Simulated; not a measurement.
Name a neutral molecule of C, F, N and H with HOMO–LUMO gap (ωB97M-V/def2-TZVPP) between 12.35 and 12.65 eV and HOMO energy (ωB97M-V/def2-TZVPP) between -10.10 and -9.80 eV (PBE0-D4/def2-TZVP geometry).

`CN(C#N)CF` (12.36 eV, -10.02 eV); `FC1NCN1` (12.59 eV, -9.90 eV); `FC1(F)NCN1` (12.56 eV, -10.01 eV). Other molecules can fit too; these were computed, each in one conformer that needn't be the lowest.

Wall times of runs on species here: PBE0-D4/def2-TZVP vibrational analysis (2 runs), 78 to 98 s each. They ran on 4 threads of Intel Xeon Platinum 8581C (where recorded). Some shared hosts; development build.
